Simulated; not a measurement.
Input file:

```yaml
crystal:
  periodic: [false, false, false]
  atoms:
    - {symbol: B, position_ang: [0.019891, -0.122136, -0.001179]}
    - {symbol: H, position_ang: [-0.144983, 0.671219, -0.958662]}
    - {symbol: H, position_ang: [-0.068363, 0.638796, 0.971310]}
basis:
  gaussian: {orbitals: "6-31++G**", fitting: {mean_field: def2-universal-jkfit}}
total_charge: -1
correlation: {method: fic_mrcisd_q, electrons: all, active_space: {window: {electrons: 4, orbitals: 3}}}
```

```sh
$ dft run in.yaml --threads 1 --pin off --events-out ev --progress --plain --max-ram 2393MiB
```

Output:

```
111 factors; integrals over basis functions are off by at most 3.0e-1 eV
mean field evaluation 1: about -698.6829 eV, gradient 1.2e1 eV
mean field evaluation 2: about -699.5174 eV, gradient 4.3e0 eV
mean field evaluation 4: about -699.6668 eV, gradient 4.6e-1 eV
mean field evaluation 8: about -692.0947 eV, gradient 2.0e1 eV
mean field evaluation 16: about -699.2498 eV, gradient 9.3e0 eV
mean field -699.67395943 eV, -25.7125437531 hartree, gradient 2.1e-6 eV, S^2 0.000000; 3 other end points of the search recorded, 0 dependent functions left out; unrestricted orbitals would lower it
reference -699.67395943 eV, -25.7125437531 hartree; 4, 4 occupied and 27, 27 virtual orbitals, 111 factors
state -700.16962510 eV, -25.7307591305 hartree
contracted CI cycle   1: correlation 0.00000000 eV, 0.0000000000 hartree, residual 1.52e1 eV
contracted CI cycle   2: correlation -2.58044839 eV, -0.0948297293 hartree, residual 2.79e0 eV
contracted CI cycle   3: correlation -2.70847022 eV, -0.0995344446 hartree, residual 9.27e-1 eV
contracted CI cycle   4: correlation -2.72795351 eV, -0.1002504426 hartree, residual 4.51e-1 eV
contracted CI cycle   5: correlation -2.73272212 eV, -0.1004256857 hartree, residual 2.14e-1 eV
contracted CI cycle   6: correlation -2.73381236 eV, -0.1004657512 hartree, residual 9.73e-2 eV
contracted CI cycle   7: correlation -2.73405031 eV, -0.1004744955 hartree, residual 4.75e-2 eV
contracted CI cycle   8: correlation -2.73409869 eV, -0.1004762735 hartree, residual 1.93e-2 eV
contracted CI cycle   9: correlation -2.73410538 eV, -0.1004765194 hartree, residual 6.46e-3 eV
contracted CI cycle  10: correlation -2.73410622 eV, -0.1004765504 hartree, residual 2.41e-3 eV
contracted CI cycle  11: correlation -2.73410633 eV, -0.1004765544 hartree, residual 8.81e-4 eV
state -700.16962510 eV, -25.7307591305 hartree; corrected -703.06956487 eV, -25.8373299515 hartree
state -700.04811710 eV, -25.7262937939 hartree
contracted CI cycle   1: correlation 0.00000000 eV, 0.0000000000 hartree, residual 1.50e1 eV
contracted CI cycle   2: correlation -2.61822272 eV, -0.0962179102 hartree, residual 3.13e0 eV
contracted CI cycle   3: correlation -2.79662895 eV, -0.1027742182 hartree, residual 1.22e0 eV
contracted CI cycle   4: correlation -2.83330321 eV, -0.1041219727 hartree, residual 6.28e-1 eV
contracted CI cycle   5: correlation -2.84152552 eV, -0.1044241368 hartree, residual 3.07e-1 eV
contracted CI cycle   6: correlation -2.84363194 eV, -0.1045015465 hartree, residual 1.85e-1 eV
contracted CI cycle   7: correlation -2.84437437 eV, -0.1045288301 hartree, residual 1.13e-1 eV
contracted CI cycle   8: correlation -2.84462677 eV, -0.1045381055 hartree, residual 5.51e-2 eV
contracted CI cycle   9: correlation -2.84468967 eV, -0.1045404171 hartree, residual 2.70e-2 eV
contracted CI cycle  10: correlation -2.84470449 eV, -0.1045409619 hartree, residual 1.15e-2 eV
contracted CI cycle  11: correlation -2.84470705 eV, -0.1045410560 hartree, residual 4.66e-3 eV
contracted CI cycle  12: correlation -2.84470747 eV, -0.1045410714 hartree, residual 1.92e-3 eV
contracted CI cycle  13: correlation -2.84470755 eV, -0.1045410741 hartree, residual 7.90e-4 eV
state -700.04811710 eV, -25.7262937939 hartree; corrected -703.10863280 eV, -25.8387656711 hartree
state -700.04811710 eV, -25.7262937939 hartree; corrected -703.10863280 eV, -25.8387656711 hartree
WARN: the results are in doubt because another end's mean lies 0.122 eV lower, and its corrected mean 0.039 eV higher
Total energy: -703.10863280 eV, -25.8387656711 hartree
In doubt: another end's mean lies 0.122 eV lower, and its corrected mean 0.039 eV higher
```

Ran on 1 thread of Arm Neoverse V2, shared host: 0.39 s wall, 0.07 GiB peak host memory.
